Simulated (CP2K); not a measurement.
# U-revPBE-D3(BJ)/TZV2P-MOLOPT-PBE-GTH (core potential) run of BH2O (SMILES B[O])

What is the vertical doublet–quartet gap of BH2O at U-revPBE-D3(BJ)/TZV2P-MOLOPT-PBE-GTH (core potential)? 

The results are computed with CP2K 2026.2.

1 further run of the same task is left out (set aside as unsound or not needed).

### Step 1. The structure to begin with

The species is BH2O (4 atoms), meant as a doublet with charge 0. SMILES: `B[O]`. The shape is that of a PBE0-D4/def2-TZVP optimisation.

Bond lengths: B1–O2 1.281 Å, B1–H3 1.211 Å, B1–H4 1.211 Å. Angles: O2–B1–H3 119.9°, O2–B1–H4 119.9°, H3–B1–H4 120.2°.

### Step 2. A single-point energy at U-revPBE-D3(BJ)/TZV2P-MOLOPT-PBE-GTH (core potential)

The input, molecule.xyz:

```xyz
4

B     -0.001100    -0.010300    -0.015100
O      1.025300    -0.340800     0.676900
H     -1.052600    -0.587700     0.151600
H      0.083900     0.878500    -0.833600
```

The input, job.inp:

```
&GLOBAL
    PROJECT_NAME job
    RUN_TYPE ENERGY
    PRINT_LEVEL MEDIUM
&END GLOBAL

&FORCE_EVAL
    METHOD Quickstep
    &DFT
        BASIS_SET_FILE_NAME BASIS_MOLOPT_UZH
        POTENTIAL_FILE_NAME POTENTIAL_UZH
        CHARGE 0
        MULTIPLICITY 2
        SPIN_POLARIZED T
        ! Quickstep
        &QS
            METHOD GPW
            EPS_DEFAULT 1.0E-10
        &END QS
        ! real-space grids
        &MGRID
            CUTOFF 400
            REL_CUTOFF 50
            NGRIDS 4
        &END MGRID
        &POISSON
            PERIODIC NONE
            POISSON_SOLVER MULTIPOLE
        &END POISSON
        &SCF
            SCF_GUESS ATOMIC
            EPS_SCF 1.0E-05
            MAX_SCF 40
            &OT ON
                MINIMIZER DIIS
                PRECONDITIONER FULL_ALL
            &END OT
            &OUTER_SCF
                EPS_SCF 1.0E-05
                MAX_SCF 2
            &END OUTER_SCF
        &END SCF
        ! functional
        &XC
            &XC_FUNCTIONAL
                &PBE
                    PARAMETRIZATION REVPBE
                &END PBE
            &END XC_FUNCTIONAL
            &VDW_POTENTIAL
                POTENTIAL_TYPE PAIR_POTENTIAL
                &PAIR_POTENTIAL
                    TYPE DFTD3(BJ)
                    PARAMETER_FILE_NAME dftd3.dat
                    REFERENCE_FUNCTIONAL revPBE
                    R_CUTOFF 15
                &END PAIR_POTENTIAL
            &END VDW_POTENTIAL
        &END XC
        &PRINT
            &MOMENTS
                PERIODIC F
                REFERENCE COM
                MAX_MOMENT 1
            &END MOMENTS
            &MO_CUBES
                NLUMO 2
                NHOMO -1
                WRITE_CUBE F
            &END MO_CUBES
            &HIRSHFELD OFF
            &END HIRSHFELD
        &END PRINT
    &END DFT
    &SUBSYS
        ! box in angstrom
        &CELL
            ABC [angstrom] 9.1 8.5 8.5
            PERIODIC NONE
        &END CELL
        &TOPOLOGY
            COORD_FILE_NAME molecule.xyz
            COORD_FILE_FORMAT XYZ
            &CENTER_COORDINATES
            &END CENTER_COORDINATES
        &END TOPOLOGY
        &KIND B
            BASIS_SET TZV2P-MOLOPT-PBE-GTH-q3
            POTENTIAL GTH-PBE-q3
        &END KIND
        &KIND O
            BASIS_SET TZV2P-MOLOPT-PBE-GTH-q6
            POTENTIAL GTH-PBE-q6
        &END KIND
        &KIND H
            BASIS_SET TZV2P-MOLOPT-PBE-GTH-q1
            POTENTIAL GTH-PBE-q1
        &END KIND
    &END SUBSYS
&END FORCE_EVAL
```

Run with:

```
$ OMP_NUM_THREADS=1 cp2k.psmp -i job.inp > job.out 2>&1
```

The program printed:

```text
CP2K| version string:                                       CP2K version 2026.2
[...]
 GLOBAL| Method name                                                        CP2K
[...]
 GLOBAL| Run type                                                         ENERGY
[...]
 DFT| Spin unrestricted (spin-polarized) Kohn-Sham calculation               UKS
 DFT| Multiplicity                                                             2
[...]
 DFT| Charge                                                                   0
[...]
 FUNCTIONAL| PBE:
[...]
 QS| Method:                                                                 GPW
[...]
 QS| Density cutoff [a.u.]:                                                200.0
[...]
 QS| Relative density cutoff [a.u.]:                                        25.0
[...]
                             - Atoms:                                          4
[...]
                             - Spherical basis functions:                     86
[...]
 Number of electrons:                                                          6
[...]
     1 OT DIIS     0.15E+00    1.4     0.05796595       -19.4775024375 -1.95E+01
[...]
    14 OT DIIS     0.15E+00    1.5     0.00000371       -20.0322029638 -2.60E-08
  *** SCF run converged in    14 steps ***
[...]
  Overlap energy of the core charge distribution:               0.00000675797642
  Self energy of the core charge distribution:                -50.40867645555392
  Core Hamiltonian energy:                                     14.77596060606202
  Hartree energy:                                              20.83972599923112
  Exchange-correlation energy:                                 -5.23623707701671
  Dispersion energy:                                           -0.00298279452111
  Total energy:                                               -20.03220296382217
[...]
                     Mulliken Population Analysis
 #  Atom  Element  Kind  Atomic population (alpha,beta) Net charge  Spin moment
       1     B        1         1.339885     1.379903     0.280212    -0.040018
       2     O        2         3.500516     2.779108    -0.279624     0.721409
       3     H        3         0.579796     0.420525    -0.000321     0.159272
       4     H        3         0.579802     0.420464    -0.000266     0.159338
 # Total charge and spin        6.000000     5.000000    -0.000000     1.000000
[...]
  Dipole moment [Debye]
    X= -0.1249104E+01 Y=  0.4029412E+00 Z= -0.8448316E+00  Total=      1.5608850
[...]
 WARNING : did not converge in ot_eigensolver
 number of iterations          299  exceeded maximum
 current gradient / target gradient   7.4006085964457478E-004  /    1.0000000000000001E-005
[...]
 WARNING : did not converge in ot_eigensolver
 number of iterations          299  exceeded maximum
 current gradient / target gradient   1.9034361491056057E-005  /    1.0000000000000001E-005
[...]
 HOMO - LUMO gap [eV] :    3.209787
 ENERGY| Total FORCE_EVAL ( QS ) energy [hartree]            -20.032202963822169
[...]
```

Wall time 25 s (1 thread of Arm Neoverse V1, shared host); peak memory 0.78 GiB.

### Step 3. The quartet, same level

The input, molecule.inp:

```
&GLOBAL
  PROJECT molecule
  RUN_TYPE ENERGY
  PRINT_LEVEL MEDIUM
&END GLOBAL
&FORCE_EVAL
  METHOD Quickstep
  &DFT
    BASIS_SET_FILE_NAME BASIS_MOLOPT_UZH
    POTENTIAL_FILE_NAME POTENTIAL_UZH
    CHARGE 0
    MULTIPLICITY 4
    UKS T
    # Quickstep
    &QS
      METHOD GPW
      EPS_DEFAULT 1.0E-10
    &END QS
    &MGRID
      CUTOFF 400
      REL_CUTOFF 50
      NGRIDS 4
    &END MGRID
    &POISSON
      PERIODIC NONE
      POISSON_SOLVER MULTIPOLE
    &END POISSON
    # SCF settings
    &SCF
      SCF_GUESS ATOMIC
      EPS_SCF 1.0E-05
      MAX_SCF 40
      &OT ON
        MINIMIZER DIIS
        PRECONDITIONER FULL_ALL
      &END OT
      &OUTER_SCF
        EPS_SCF 1.0E-05
        MAX_SCF 2
      &END OUTER_SCF
    &END SCF
    # exchange and correlation
    &XC
      &XC_FUNCTIONAL
        &PBE
          PARAMETRIZATION REVPBE
        &END PBE
      &END XC_FUNCTIONAL
      &VDW_POTENTIAL
        POTENTIAL_TYPE PAIR_POTENTIAL
        &PAIR_POTENTIAL
          TYPE DFTD3(BJ)
          PARAMETER_FILE_NAME dftd3.dat
          REFERENCE_FUNCTIONAL revPBE
          R_CUTOFF 15
        &END PAIR_POTENTIAL
      &END VDW_POTENTIAL
    &END XC
    &PRINT
      &MOMENTS
        PERIODIC F
        REFERENCE COM
        MAX_MOMENT 1
      &END MOMENTS
      &MO_CUBES
        NLUMO 2
        NHOMO -1
        WRITE_CUBE F
      &END MO_CUBES
      &HIRSHFELD OFF
      &END HIRSHFELD
    &END PRINT
  &END DFT
  &SUBSYS
    # box in angstrom
    &CELL
      ABC [angstrom] 9.1 8.5 8.5
      PERIODIC NONE
    &END CELL
    &COORD
      B      4.562550     4.094300     4.313250
      O      5.588950     3.763800     5.005250
      H      3.511050     3.516900     4.479950
      H      4.647550     4.983100     3.494750
    &END COORD
    &KIND B
      BASIS_SET TZV2P-MOLOPT-PBE-GTH-q3
      POTENTIAL GTH-PBE-q3
    &END KIND
    &KIND O
      BASIS_SET TZV2P-MOLOPT-PBE-GTH-q6
      POTENTIAL GTH-PBE-q6
    &END KIND
    &KIND H
      BASIS_SET TZV2P-MOLOPT-PBE-GTH-q1
      POTENTIAL GTH-PBE-q1
    &END KIND
  &END SUBSYS
&END FORCE_EVAL
```

Run with:

```
$ OMP_NUM_THREADS=1 cp2k.psmp -i molecule.inp > molecule.out 2>&1
```

The program printed, shortened:

```text
CP2K| version string:                                       CP2K version 2026.2
[...]
 GLOBAL| Method name                                                        CP2K
[...]
 GLOBAL| Run type                                                         ENERGY
[...]
 DFT| Spin unrestricted (spin-polarized) Kohn-Sham calculation               UKS
 DFT| Multiplicity                                                             4
[...]
 DFT| Charge                                                                   0
[...]
 FUNCTIONAL| PBE:
[...]
 QS| Method:                                                                 GPW
[...]
 QS| Density cutoff [a.u.]:                                                200.0
[...]
 QS| Relative density cutoff [a.u.]:                                        25.0
[...]
                             - Atoms:                                          4
[...]
                             - Spherical basis functions:                     86
[...]
 Number of electrons:                                                          7
[...]
     1 OT DIIS     0.15E+00    1.4     0.07016441       -19.0795930987 -1.91E+01
[...]
    24 OT DIIS     0.15E+00    1.5     0.00000496       -19.7951773344 -2.78E-08
  *** SCF run converged in    24 steps ***
[...]
  Overlap energy of the core charge distribution:               0.00000675797642
  Self energy of the core charge distribution:                -50.40867645555392
  Core Hamiltonian energy:                                     14.97449485384335
  Hartree energy:                                              20.87265033828359
  Exchange-correlation energy:                                 -5.23067003440713
  Dispersion energy:                                           -0.00298279452111
  Total energy:                                               -19.79517733437879
[...]
                     Mulliken Population Analysis
 #  Atom  Element  Kind  Atomic population (alpha,beta) Net charge  Spin moment
       1     B        1         2.110468     0.955402    -0.065870     1.155066
       2     O        2         3.674233     2.317140     0.008627     1.357092
       3     H        3         0.607673     0.363770     0.028557     0.243903
[...]
  Dipole moment [Debye]
    X=  0.3769879E+00 Y= -0.1233955E+00 Z=  0.2591715E+00  Total=      0.4738314
[...]
 HOMO - LUMO gap [eV] :    1.797262
 ENERGY| Total FORCE_EVAL ( QS ) energy [hartree]            -19.795177334378788
[...]
```

Run time: 40 s. Hardware: 1 thread of Arm Neoverse V1, shared host; peak memory 0.78 GiB.

### Step 4. What came out

Level: U-revPBE-D3(BJ)/TZV2P-MOLOPT-PBE-GTH (core potential).

| quantity | value |
| --- | --- |
| doublet: total energy | -20.03220 Eh |
| doublet: dipole moment | 1.56 D |
| doublet: HOMO energy (highest over α and β) | -7.66 eV |
| doublet: LUMO energy (lowest over α and β) | -5.62 eV |
| doublet: dispersion energy | -7.83 kJ/mol |
| doublet: ⟨S²⟩ | 0.756 |
| quartet: total energy | -19.79518 Eh |
| quartet: dipole moment | 0.47 D |
| quartet: HOMO energy (highest over α and β) | -2.89 eV |
| quartet: dispersion energy | -7.83 kJ/mol |
| quartet: ⟨S²⟩ | 3.756 |
| vertical energy of the quartet above the doublet | 6.450 eV |

In words: At this shape the quartet lies 6.45 eV (622 kJ/mol) above the doublet.
